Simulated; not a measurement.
Rock-salt ScN was calculated with PBEsol (PAW).

Excerpt of the program's output:

```
Crystal: 2 atoms, lattice volume = 22.268 Å³
Basis set: ecut = 520 eV, 609 PW (Γ), exchange–correlation on 48×48×48 points (8 copies of the dense FFT grid, shifted against one another)
Bands: 12, of which v1, the nominal top of the filled ones, is band 8 counted from 1 (7 counted from 0)
Symmetry: 48 space group operations
Space group: Fm-3m (ITA 225), of the structure as read, at distance tolerance 2.8e-5 Å
k-points: 104 of 2744
Functional: x = pbesol(κ = 0.804, μ = 0.12345679012345678), c = pbesol(β = 0.046)
SCF iter   1: F=—  HF=-2494.003431 eV  |F-HF|=—  |Δ(HF+E_count)|=         —  Δρ=1.32e-2  dr2=4.07e-2
SCF iter   2: F=—  HF=-2493.994287 eV  |F-HF|=—  |Δ(HF+E_count)|=   9.14e-3  Δρ=3.18e-3  dr2=2.89e-3
  ...
SCF iter   5: F=—  HF=-2493.993742 eV  |F-HF|=—  |Δ(HF+E_count)|=   2.64e-6  Δρ=7.25e-6  dr2=4.77e-9
SCF iter   6: F=-2493.993742 eV  HF=-2493.993742 eV  |F-HF|=1.20e-10  |Δ(HF+E_count)|=   3.82e-9  Δρ=7.62e-7  dr2=1.63e-10
SCF 1 converged in 6 iterations: F = -2493.993742 eV  dr2 = 1.63e-10
SCF converged after 6 iterations
Free energy (F): -2493.993742 eV
Internal energy: -2493.993739 eV  (E = F + TS)
E sigma→0 (E₀):  -2493.993741 eV
Fermi energy:    12.707094 eV
--- Forces (eV/Å), atoms counted from 1 ---
  atom   1  Sc    -0.00000000     0.00000000    -0.00000000
  atom   2  N      0.00000000    -0.00000000     0.00000000
--- Stress (GPa, compression-positive) ---
        0.016516       0.000000       0.000000
       -0.000000       0.016516       0.000000
        0.000000      -0.000000       0.016516
  P = ⅓ Tr σ = 0.0165 GPa (0.165 kbar)
```

**Question.** Write an input file that could have produced this run (the log leaves some choices open).

**Answer.** One answer among several that fit: 
Input:
```yaml
crystal:
  lattice:
    - [0.0, 2.2329738487, 2.2329738487]
    - [2.2329738487, 0.0, 2.2329738487]
    - [2.2329738487, 2.2329738487, 0.0]
  atoms:
    - { symbol: Sc, position: [0.0, 0.0, 0.0] }
    - { symbol: N, position: [0.5, 0.5, 0.5] }
basis:
  ecutwfc: 520
  ecutrho_ratio: 4
  xc_grid: 2
kpoints:
  mp_grid: { grid: [14, 14, 14] }
hamiltonian:
  xc: pbesol
  dispersion: none
  pseudopotentials: { kind: paw }
scf:
  occupations: { method: fermi_dirac, width: 0.01 }
  convergence: { dr2_threshold: 0.0000000002 }
output:
  forces: true
  stress: true
  eigenvalues: true
```

The PAW data were made under PBE.

Note: the gap of the solid is closed in this run. Note: the run finds no gap at this volume, although the solid has one.

The program is a quantum-chemistry and plane-wave code.
